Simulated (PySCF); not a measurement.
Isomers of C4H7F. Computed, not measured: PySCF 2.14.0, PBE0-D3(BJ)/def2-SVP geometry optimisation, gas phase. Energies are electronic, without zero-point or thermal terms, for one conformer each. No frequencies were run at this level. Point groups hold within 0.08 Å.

**Question.** Rank from lowest to highest electronic energy at this level (kcal/mol).
A. `[F:1][CH2:2][CH:3]1[CH2:4][CH2:5]1` with F1–C2–C3–C4 -150°
B. `C/C=C(\C)F`
C. `CC(C)=CF`

**Answer.** B (0.0), C (1.7), A (9.1).

As drawn, the lowest has a C=C bond outside aromatic rings, which the highest lacks; the highest has a three-membered ring, which the lowest lacks. Neighbours under 2.5 kcal/mol apart (C/C=C(\C)F and CC(C)=CF) can change places with a better method, another conformer or zero-point energy.

```tsv
SMILES	E (Eh)	E rel (kcal/mol)	dipole (D)	point group	A, B, C (MHz)
C/C=C(\C)F	-255.99171	0.0	1.65	Cs	8685, 3608, 2633
CC(C)=CF	-255.98904	1.7	1.54	Cs	8450, 3724, 2671
FCC1CC1	-255.97726	9.1	1.77	C1	12857, 3188, 2869
```

**Question.** As an exercise, what shares would exp(−E/RT) give at 298.15 K from these electronic energies alone (no entropy, no degeneracies)?

**Answer.** RT = 0.592 kcal/mol: C/C=C(\C)F 94.4 %, CC(C)=CF 5.6 %, FCC1CC1 under 0.1 %.

Cost: 3 timed runs behind this (PBE0-D3(BJ)/def2-SVP geometry optimisation; inputs of 12 atoms) took 18 to 59 s of wall time each, on one thread of Arm Neoverse N1 or Arm Neoverse V1 (where recorded). Some hosts were shared, so the times are rough.
